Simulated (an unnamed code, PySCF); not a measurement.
Breaking the B1–H2 bond in BH (multiplicity 1 held). Energies count from the point at 1.233 Å.


Full CI gives the lowest state of the spin. Curves can end on different states.

Correlated levels freeze the cores. Rows in 6-31G* carry no dispersion term and start afresh at each structure (6-31G* with six Cartesian d functions). MP2/6-31G* freezes PySCF's default core.

The values were computed with the unnamed code with Gaussian orbitals; PySCF for 6-31G* rows.

Problem. Estimate the energy at R = 4.932 Å that FCI/cc-pVTZ returns for this input.

Solution. 3.61 eV

Problem. What energy at R = 4.932 Å does R-MP2/6-31G* give?

Solution. 4.30 eV

Doubts at one or more of the structures used: a restricted determinant that unrestricted orbitals would lower (R-MP2/6-31G*).
